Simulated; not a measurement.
fcc Rh, treated with HSE06 (plane waves, PAW).

An unreconstructed slab of the (100) face, held at its r²SCAN geometry and not relaxed under HSE06, has 6 atoms, two equal faces of 7.226 Å² each and an energy of -38425.6156 eV. A bulk cell of 2 atoms with the same orientation and in-plane k mesh has -12809.3467 eV. Energies are extrapolated to zero smearing.

Run with plane-wave cutoff 500 eV, 10×10×1 k mesh (along the axes of the cell as run), Fermi–Dirac smearing 0.1 eV, scalar-relativistic PAW data made under PBE.

Worked out: γ = (E_slab − N E_bulk per atom)/2A = [-38425.6156 − 6 × (-12809.3467/2)]/(2 × 7.226) = 0.1678 eV/Å². With 16.022 J/m² per eV/Å² this is 2.69 J/m², or 1.21 eV per surface cell and face.

Note: exact exchange on metals is sensitive to the k mesh and can open a false gap; the run warned that its exchange threshold was loose for the stress.
